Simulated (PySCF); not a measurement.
Predicted microwave data (PBE0-D3(BJ)/def2-SVP geometry optimisation, gas phase in PySCF 2.14.0) for one isomer of C4H6O:

| Quantity | Value |
| --- | --- |
| Rotational constants | A = 34719, B = 2290, C = 2230 MHz |
| Dipole components | \|μa\| = 0.99 D, \|μb\| = 1.14 D, \|μc\| = 0.22 D |
| Inertial defect | -8.64 u·Å² |
| κ | -1.00 |

**Question.** Which candidate fits, each taken in the one conformer that was computed?
A. `[CH2:1]=[CH:2][O:3][CH:4]=[CH2:5]` with C1–C2–O3–C4 -177°, C2–O3–C4–C5 179° (vinyl ether)
B. `[CH2:1]=[C:2]=[CH:3][O:4][CH3:5]` with C2–C3–O4–C5 -161°
C. `[CH3:1][O:2][CH:3]1[CH:4]=[CH:5]1` with C1–O2–C3–C4 -150°

**Answer.** B. It is C=C=COC, a near-prolate asymmetric top, point group C1. The candidates at the same level (rigid rotor, commonest isotopes):

```csv
SMILES,A (MHz),B (MHz),C (MHz),μa (D),μb (D),μc (D),Δ (u·Å²),point group,rotor
C=C=COC,34719,2290,2230,0.99,1.14,0.22,-8.64,C1,near-prolate asymmetric top
C=COC=C,35180,2520,2352,0.01,1.34,0.02,-0.04,–,near-prolate asymmetric top
COC1C=C1,16113,3624,3275,0.45,1.11,0.42,-16.49,C1,near-prolate asymmetric top
```

`COC1C=C1` has B 58 % too high; `C=COC=C` has B 10 % too high. No structure here is proved a minimum.

Time and hardware: 3 timed runs behind this (PBE0-D3(BJ)/def2-SVP geometry optimisation; inputs of 11 atoms) took 21 to 33 s of wall time each, on one thread of Arm Neoverse V2 or Intel Xeon Platinum 8488C (where recorded). Some hosts were shared with other jobs, which can slow a run.
